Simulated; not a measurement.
Breaking the N1–H2 bond in NH3 (SMILES N) (multiplicity 1 held, fragments rigid). Energies count from the point at 1.014 Å.
Geometry at that point (charge 0, multiplicity 1):
```json
[
 {"atom": "N", "x (Å)": "0.0004", "y (Å)": "-0.0009", "z (Å)": "0.1116"},
 {"atom": "H", "x (Å)": "-0.5856", "y (Å)": "-0.7374", "z (Å)": "-0.2646"},
 {"atom": "H", "x (Å)": "-0.3489", "y (Å)": "0.8782", "z (Å)": "-0.2523"},
 {"atom": "H", "x (Å)": "0.9319", "y (Å)": "-0.1345", "z (Å)": "-0.2646"}
]
```

R- and RO- levels are restricted; in cc, def2 and unpolarised 6-31G sets they are followed outwards from rest.

Correlated levels freeze the cores.

Run with an electronic-structure code (Gaussian basis) for Hartree–Fock, density functionals and correlated methods.

Q: One of these levels gives 5.624 eV for the energy at R = 3.243 Å. Name it.
A. R-SCS-MP2/cc-pVDZ
B. R-CCSD/cc-pVDZ
C. R-MP2/cc-pVDZ
D. R-CCSD(T)/cc-pVDZ

A: A, R-SCS-MP2/cc-pVDZ. The others give 6.143 (R-MP2/cc-pVDZ), 5.164 (R-CCSD/cc-pVDZ), 4.177 (R-CCSD(T)/cc-pVDZ). This far out on a bond-breaking curve, restricted coupled cluster ends too high (CCSD) or turns over (CCSD(T)), which is a failure of the method: neither these values nor the restricted MP2 ones are the bond's true energy.

Doubts at one or more of the structures used: a restricted determinant that unrestricted orbitals would lower (R-MP2/cc-pVDZ, R-SCS-MP2/cc-pVDZ, R-CCSD/cc-pVDZ, R-CCSD(T)/cc-pVDZ); other coupled-cluster roots lie near (R-CCSD/cc-pVDZ, R-CCSD(T)/cc-pVDZ); T1 above 0.05 (R-CCSD/cc-pVDZ, R-CCSD(T)/cc-pVDZ).

The program is an electronic-structure code.
